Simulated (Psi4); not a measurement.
# C4H4N2 (pyrazine): SVWN5/cc-pVDZ, part 2 of 2

Psi4 1.11.

### 3 The doublet cation, same level

Input file c4h4n2.xyz:

```xyz
10
C4H4N2
C      0.476600    -0.947700    -0.800200
C     -0.498600    -1.217100     0.150600
N     -0.972600    -0.276100     0.956700
C     -0.460000     0.937500     0.800700
C      0.515200     1.206900    -0.150000
N      0.989300     0.265900    -0.956100
H      0.851400    -1.732600    -1.450700
H     -0.905400    -2.218000     0.262200
H     -0.834800     1.722400     1.451200
H      0.922000     2.207800    -0.261700
```

Input file calc.py:

```python
import psi4

psi4.set_memory(1600000000)
psi4.set_num_threads(1)
psi4.core.set_output_file('run.log', False)

with open('c4h4n2.xyz') as f:
    atoms = ''.join(f.readlines()[2:])
geom = psi4.geometry('1 2\n' + atoms + 'symmetry c1')

options = {'basis': 'cc-pVDZ', 'reference': 'uks', 'puream': True, 'e_convergence': 1e-09, 'd_convergence': 1e-08, 'scf_type': 'pk', 'dft_radial_points': 99, 'dft_spherical_points': 590, 'maxiter': 200}
psi4.set_options(options)

e, wfn = psi4.energy("scf", dft_functional={"name": "SVWN5", "x_functionals": {"LDA_X": {}}, "c_functionals": {"LDA_C_VWN": {}}}, return_wfn=True)
psi4.oeprop(wfn, "QUADRUPOLE", "DIPOLE", "MAYER_INDICES")
print(f'scf energy: {e:.10f} Eh')
for k, v in sorted(psi4.core.scalar_variables().items()):
    print(f'{k:45s} {v:18.10f}')
```

Run with:

```sh
$ python calc.py
```

run.log:

```text
=> Loading Basis Set <=

    Name: CC-PVDZ
    Role: ORBITAL
    Keyword: BASIS

         ---------------------------------------------------------
                                   SCF
                              UKS Reference
                        1 Threads,   1525 MiB Core
         ---------------------------------------------------------

  ==> Geometry <==

    Molecular point group: c1
    Full point group: C1

    Geometry (in Angstrom), charge = 1, multiplicity = 2:

       Center              X                  Y                   Z               Mass
    ------------   -----------------  -----------------  -----------------  -----------------
         C            0.468282504347    -0.942600000000    -0.800482488635    12.000000000000
         C           -0.506917495653    -1.212000000000     0.150317511365    12.000000000000
         N           -0.980917495653    -0.271000000000     0.956417511365    14.003074004430
[... 6 lines of this table left out ...]
         H            0.913682504347     2.212900000000    -0.261982488635     1.007825032230

  Running in c1 symmetry.

  Rotational constants: A =      0.21647  B =      0.20055  C =      0.10410 [cm^-1]
  Rotational constants: A =   6489.54393  B =   6012.23182  C =   3120.88805 [MHz]
  Nuclear repulsion =  209.929167612492250

  Charge       = 1
  Multiplicity = 2
  Electrons    = 41
  Nalpha       = 21
  Nbeta        = 20

  ==> Algorithm <==

  SCF Algorithm Type is PK.
  DIIS enabled.
  MOM disabled.
  Fractional occupation disabled.
  Guess Type is SAD.
  Energy threshold   = 1.00e-09
  Density threshold  = 1.00e-08
  Integral threshold = 1.00e-12

  ==> Primary Basis <==

  Basis Set: CC-PVDZ
    Blend: CC-PVDZ
    Number of shells: 48
    Number of basis functions: 104
    Number of Cartesian functions: 110
    Spherical Harmonics?: true
    Max angular momentum: 2

  ==> DFT Potential <==

   => LibXC <=

    Version 7.1.2

   => Composite Functional: SVWN5 <=

    Slater exchange
    Vosko, Wilk & Nusair (VWN5)

    Deriv               =              1
    GGA                 =          FALSE
    Meta                =          FALSE

    Exchange Hybrid     =          FALSE
    MP2 Hybrid          =          FALSE

   => Exchange Functionals <=

    1.0000         XC_LDA_X

   => Correlation Functionals <=

    1.0000     XC_LDA_C_VWN

   => LibXC Density Thresholds  <==

    XC_LDA_C_VWN:  1.00E-15
    XC_LDA_X:  1.00E-15

   => Molecular Quadrature <=

    Radial Scheme          =       TREUTLER
    Pruning Scheme         =           NONE
    Nuclear Scheme         =       TREUTLER

    Blocking Scheme        =         OCTREE
    BS radius alpha        =              1
    Pruning alpha          =              1
    Radial Points          =             99
    Spherical Points       =            590
    Total Points           =         543918
    Total Blocks           =           3861
    Max Points             =            256
    Max Functions          =            104
    Weights Tolerance      =       1.00E-15

  ==> Integral Setup <==

  Using in-core PK algorithm.
   Calculation information:
      Number of atoms:                  10
      Number of AO shells:              48
      Number of primitives:            152
      Number of atomic orbitals:       110
      Number of basis functions:       104

      Integral cutoff                 1.00e-12
      Number of threads:                 1

  Performing in-core PK
  Using 29817060 doubles for integral storage.
  We computed 684799 shell quartets total.
  Whereas there are 692076 unique shell quartets.

  ==> DiskJK: Disk-Based J/K Matrices <==

    J tasked:                  Yes
    K tasked:                   No
    wK tasked:                  No
    Memory [MiB]:              892
    Schwarz Cutoff:          1E-12

  Cached 50.0% of DFT collocation blocks in 0.181 [GiB].

  Minimum eigenvalue in the overlap matrix is 1.7243336128E-03.
  Reciprocal condition number of the overlap matrix is 3.0770446890E-04.
    Using symmetric orthogonalization.

  ==> Pre-Iterations <==

  SCF Guess: Superposition of Atomic Densities via on-the-fly atomic UHF (no occupation information).

   -------------------------
    Irrep   Nso     Nmo
   -------------------------
     A        104     104
   -------------------------
    Total     104     104
   -------------------------

  ==> Iterations <==

                        Total Energy        Delta E     RMS |[F,P]|

   @UKS iter SAD:  -261.86005440171368   -2.61860e+02   0.00000e+00
   @UKS iter   1:  -261.49928753697998    3.60767e-01   5.71498e-03 ADIIS/DIIS
   @UKS iter   2:  -261.45890792928896    4.03796e-02   6.45421e-03 ADIIS/DIIS
   @UKS iter   3:  -261.69278709577600   -2.33879e-01   1.46806e-03 ADIIS/DIIS
   @UKS iter   4:  -261.70063737298818   -7.85028e-03   6.50799e-04 ADIIS/DIIS
   @UKS iter   5:  -261.70270661791295   -2.06924e-03   9.74028e-05 DIIS
   @UKS iter   6:  -261.70223930060416    4.67317e-04   2.97495e-04 ADIIS/DIIS
   @UKS iter   7:  -261.70275777710333   -5.18476e-04   1.04286e-05 DIIS
   @UKS iter   8:  -261.70275844164019   -6.64537e-07   1.96933e-06 DIIS
   @UKS iter   9:  -261.70275838566442    5.59758e-08   3.61137e-06 DIIS
   @UKS iter  10:  -261.70275847153709   -8.58727e-08   2.77645e-07 DIIS
   @UKS iter  11:  -261.70275847217863   -6.41535e-10   3.13843e-08 DIIS
   @UKS iter  12:  -261.70275847218113   -2.50111e-12   2.88550e-08 DIIS
   @UKS iter  13:  -261.70275847218574   -4.60432e-12   9.11904e-09 DIIS
  Energy and wave function converged.

  ==> Post-Iterations <==

   Electrons on quadrature grid:
      Nalpha   =   21.0000002795 ; deviation = 2.795e-07
      Nbeta    =   20.0000003114 ; deviation = 3.114e-07
      Ntotal   =   41.0000005909 ; deviation = 5.909e-07

   @Spin Contamination Metric:   1.472354289E-03
   @S^2 Expected:                7.500000000E-01
   @S^2 Observed:                7.514723543E-01
   @S   Expected:                5.000000000E-01
   @S   Observed:                5.000000000E-01

    Orbital Energies [Eh]
    ---------------------

    Alpha Occupied:

       1A    -14.168377     2A    -14.168303     3A    -10.079628
       4A    -10.079612     5A    -10.079429     6A    -10.079389
       7A     -1.168028     8A     -1.098280     9A     -0.958442
      10A     -0.852668    11A     -0.851821    12A     -0.735081
      13A     -0.727398    14A     -0.667483    15A     -0.644838
      16A     -0.630150    17A     -0.584182    18A     -0.566702
      19A     -0.549577    20A     -0.497800    21A     -0.480997

    Alpha Virtual:

      22A     -0.341906    23A     -0.300391    24A     -0.169059
      25A     -0.136424    26A     -0.115702    27A     -0.093376
      28A     -0.081942    29A     -0.075834    30A      0.000049
[... 24 lines of this table left out ...]
     103A      2.642201   104A      3.080844

    Beta Occupied:

       1A    -14.160076     2A    -14.160004     3A    -10.078272
       4A    -10.078257     5A    -10.078072     6A    -10.078033
       7A     -1.160119     8A     -1.087965     9A     -0.952579
      10A     -0.845960    11A     -0.841549    12A     -0.725894
      13A     -0.717201    14A     -0.661902    15A     -0.639384
      16A     -0.624786    17A     -0.577982    18A     -0.557644
      19A     -0.516786    20A     -0.495988

    Beta Virtual:

      21A     -0.452906    22A     -0.332270    23A     -0.298928
      24A     -0.162627    25A     -0.132993    26A     -0.113133
      27A     -0.088812    28A     -0.078917    29A     -0.072898
[... 24 lines of this table left out ...]
     102A      2.556156   103A      2.647407   104A      3.095070

    Final Occupation by Irrep:
              A
    DOCC [    20 ]
    SOCC [     1 ]
    NA   [    21 ]
    NB   [    20 ]

  @UKS Final Energy:  -261.70275847218574

   => Energetics <=

    Nuclear Repulsion Energy =            209.9291676124922503
    One-Electron Energy =                -761.1154861428423146
    Two-Electron Energy =                 323.7864643594026575
    DFT Exchange-Correlation Energy =     -34.3029043012383426
    Empirical Dispersion Energy =           0.0000000000000000
    VV10 Nonlocal Energy =                  0.0000000000000000
    Total Energy =                       -261.7027584721857352

  UHF NO Occupations:
  HONO-2 :   19  A 1.9998262
  HONO-1 :   20  A 1.9997311
  HONO-0 :   21  A 1.0000000
  LUNO+0 :   22  A 0.0002689
  LUNO+1 :   23  A 0.0001738
  LUNO+2 :   24  A 0.0001398
  LUNO+3 :   25  A 0.0000592

Computation Completed

Properties will be evaluated at   0.000000,   0.000000,   0.000000 [a0]

Properties computed using the SCF density matrix

 Multipole Moments:

 ------------------------------------------------------------------------------------
     Multipole            Electronic (a.u.)      Nuclear  (a.u.)        Total (a.u.)
 ------------------------------------------------------------------------------------

 L = 1.  Multiply by 2.5417464519 to convert [e a0] to [Debye]
 Dipole X            :          0.0000003           -0.0000658           -0.0000655
 Dipole Y            :         -0.0000637           -0.0000000           -0.0000637
 Dipole Z            :          0.0000878           -0.0001219           -0.0000341
 Magnitude           :                                                    0.0000975

 ------------------------------------------------------------------------------------

	total time  =         48 seconds =       0.80 minutes

Properties will be evaluated at   0.000000,   0.000000,   0.000000 [a0]
OEProp: No title given, name of density matrix used for the following properties is 'SCF alpha density'

 Multipole Moments:

 ------------------------------------------------------------------------------------
     Multipole            Electronic (a.u.)      Nuclear  (a.u.)        Total (a.u.)
 ------------------------------------------------------------------------------------

 L = 1.  Multiply by 2.5417464519 to convert [e a0] to [Debye]
 Dipole X            :          0.0000003           -0.0000658           -0.0000655
 Dipole Y            :         -0.0000637           -0.0000000           -0.0000637
 Dipole Z            :          0.0000878           -0.0001219           -0.0000341
 Magnitude           :                                                    0.0000975

 L = 2.  Multiply by 1.3450342976 to convert [e a0^2] to [Debye ang]
 Quadrupole XX       :       -101.8363414           79.5563296          -22.2800118
 Quadrupole XY       :        -23.8992756           24.7402868            0.8410112
 Quadrupole XZ       :         74.5289375          -76.6788364           -2.1498988
[... 5 lines of this table left out ...]
 Traceless ZZ        :         17.7661186          -20.3923002           -2.6261816

 ------------------------------------------------------------------------------------

  Mayer Bond Indices:

  Total Bond Index:
  Irrep: 1 Size: 10 x 10

                 1                   2                   3                   4                   5

    1     0.00000000000000     1.36363659743103     0.03843089086457     0.11003362969205     0.03054576854704
    2     1.36363659743103     0.00000000000000     1.53299381224892     0.03054353850273     0.11004373218754
    3     0.03843089086457     1.53299381224892     0.00000000000000     1.53294270308268     0.03843348937205
[... 6 lines of this table left out ...]
   10     0.00768731607879     0.00312623493527     0.01300754140640     0.00846648632077     0.91037291149957

                 6                   7                   8                   9                  10

    1     1.53298697497339     0.91038173016804     0.00846672797914     0.00312621443873     0.00768731607879
    2     0.03843221521765     0.00846631863398     0.91036992258471     0.00768746012973     0.00312623493527
    3     0.27246433256862     0.01300588858128     0.01374280537567     0.01374221682944     0.01300754140640
[... 6 lines of this table left out ...]
   10     0.01374056723153     0.00593507479917     0.00049399889926     0.00265504428429     0.00000000000000

  Alpha Contribution:
  Irrep: 1 Size: 10 x 10

                 1                   2                   3                   4                   5

    1     0.00000000000000     0.71492112916916     0.00775182765442     0.05285966196917     0.01311257771790
    2     0.71492112916916     0.00000000000000     0.74819080897004     0.01311183551572     0.05286457361666
    3     0.00775182765442     0.74819080897004     0.00000000000000     0.74817236182508     0.00775121269872
[... 6 lines of this table left out ...]
   10     0.00395981622461     0.00024067168381     0.00395551192112     0.00351970894909     0.46856627319803

                 6                   7                   8                   9                  10

    1     0.74819092303818     0.46856887668487     0.00351976794554     0.00024062382130     0.00395981622461
    2     0.00775195104198     0.00351993298927     0.46856655374959     0.00395993172064     0.00024067168381
    3     0.04035208428839     0.00395455509357     0.00491571814207     0.00491574793622     0.00395551192112
[... 6 lines of this table left out ...]
   10     0.00491481534270     0.00135185895694     0.00019164108713    -0.00026920347205     0.00000000000000

  Beta Contribution:
  Irrep: 1 Size: 10 x 10

                 1                   2                   3                   4                   5

    1     0.00000000000000     0.64871546826187     0.03067906321014     0.05717396772288     0.01743319082914
    2     0.64871546826187     0.00000000000000     0.78480300327889     0.01743170298701     0.05717915857088
    3     0.03067906321014     0.78480300327889     0.00000000000000     0.78477034125760     0.03068227667332
[... 6 lines of this table left out ...]
   10     0.00372749985418     0.00288556325147     0.00905202948528     0.00494677737168     0.44180663830154

                 6                   7                   8                   9                  10

    1     0.78479605193521     0.44181285348317     0.00494696003360     0.00288559061743     0.00372749985418
    2     0.03068026417567     0.00494638564471     0.44180336883512     0.00372752840908     0.00288556325147
    3     0.23211224828023     0.00905133348771     0.00882708723360     0.00882646889321     0.00905202948528
[... 6 lines of this table left out ...]
   10     0.00882575188883     0.00458321584222     0.00030235781213     0.00292424775634     0.00000000000000

  Atomic Valences:

 #  #
 Irrep: 1
      1:    4.005295850172780
      2:    4.005299831871561
      3:    3.468763680329621
      4:    4.005324243956130
      5:    4.005310115427418
      6:    3.468723128824980
      7:    0.965490211403369
      8:    0.965483829029328
      9:    0.965488881486747
     10:    0.965485175455052
```

On the terminal:

```text
scf energy: -261.7027584722 Eh
CURRENT ENERGY                                   -261.7027584722
CURRENT REFERENCE ENERGY                         -261.7027584722
DD SOLVATION ENERGY                                 0.0000000000
DFT FUNCTIONAL TOTAL ENERGY                      -261.7027584722
DFT TOTAL ENERGY                                 -261.7027584722
DFT VV10 ENERGY                                     0.0000000000
DFT XC ENERGY                                     -34.3029043012
GRID ELECTRONS ALPHA                               21.0000002795
GRID ELECTRONS BETA                                20.0000003114
GRID ELECTRONS TOTAL                               41.0000005909
NUCLEAR REPULSION ENERGY                          209.9291676125
ONE-ELECTRON ENERGY                              -761.1154861428
PCM POLARIZATION ENERGY                             0.0000000000
PE ENERGY                                           0.0000000000
SCF ITERATION ENERGY                             -261.7027584722
SCF ITERATIONS                                     13.0000000000
SCF TOTAL ENERGY                                 -261.7027584722
TWO-ELECTRON ENERGY                               323.7864643594
XC GRID RADIAL POINTS                              99.0000000000
XC GRID SPHERICAL POINTS                          590.0000000000
XC GRID TOTAL POINTS                           543918.0000000000
```

It took 50 s on 1 thread of Intel Xeon Platinum 8488C (Sapphire Rapids), shared host; peak memory 0.69 GiB.

### 4 What came out

The summary covers parts 1 to 2.

At SVWN5/cc-pVDZ:

| quantity | value |
| --- | --- |
| singlet C4H4N2: total energy | -262.03128 Eh |
| singlet C4H4N2: dipole moment | 0.00 D |
| singlet C4H4N2: HOMO energy | -5.57 eV |
| singlet C4H4N2: LUMO energy | -2.44 eV |
| singlet C4H4N2: HOMO–LUMO gap | 3.13 eV |
| doublet cation: total energy | -261.70276 Eh |
| doublet cation: HOMO energy (highest over α and β) | -13.09 eV |
| doublet cation: LUMO energy (lowest over α and β) | -12.32 eV |
| doublet cation: ⟨S²⟩ | 0.751 |
| vertical ionisation energy (to the doublet cation) | 8.939 eV |

**Reading.** Removing an electron at fixed nuclei costs 8.94 eV (206 kcal/mol). −ε(HOMO) before ionisation, 5.57 eV, is 3.37 eV below this ionisation energy.
